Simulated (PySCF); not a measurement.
Gas-phase reaction: 2 Al(CH₃)₂OH + 2 C₃H₃ (propargyl) → Al₂O₂ + 5 C₂H₄

Computed with PySCF and rigid-rotor harmonic-oscillator thermochemistry at 1 bar. † marks an energy on the PBE0/def2-TZVP geometry and frequencies; other levels use their own. MP2 freezes the core. 6-31G* has spherical d functions here. Open shells (unrestricted): C₃H₃ (propargyl) (multiplicity 2); the rest are closed-shell singlets. B3LYP is the form with VWN-RPA correlation. Al(CH₃)₂OH: computed as isolated molecules; such fragments, hydroxides, amides, oligomers or adducts are transient or little studied in the gas. MP2 isn't extrapolated to the basis-set limit. Strong static correlation: Al₂O₂. Warning, spin contamination: C₃H₃ (propargyl) (HF/def2-TZVP†, MP2/def2-TZVPP†).

```csv
level,"ΔH°(298 K), kJ"
B3LYP/6-31G*,…
B3LYP/def2-TZVP†,…
BLYP/def2-TZVP†,…
HF/def2-TZVP†,135
MP2/def2-TZVPP†,-116
PBE/def2-TZVP†,-51
```

Question: Complete the blanks.

Answer: 
- B3LYP/6-31G*, ΔH°(298 K), kJ: -82
- B3LYP/def2-TZVP†, ΔH°(298 K), kJ: -50
- BLYP/def2-TZVP†, ΔH°(298 K), kJ: -94
